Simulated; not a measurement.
The gradient vanishes at this geometry of CH5N, reached from a start meant as methylamine.

```xyz
7

C      0.9133    -0.0900    -0.3946
N     -0.5912     0.1028    -0.0041
H     -1.1375    -0.5455    -0.5672
H     -0.8639     1.0390    -0.2954
H     -0.8771    -0.0162     0.9773
H      1.1310    -1.0977    -0.0042
H      1.4255     0.6076     0.2883
```
Charge 0, spin multiplicity 1.

### Question
Minimum or saddle, according to frozen-core CCSD(T)/def2-TZVP, restricted?

### Answer
Minimum. Vibrational wavenumbers (cm⁻¹): 326, 692, 841, 868, 1157, 1314 (the lowest ones). Another start of this set ends 65.5 kcal/mol lower at this level (the intended structure, SMILES CN; Cs).
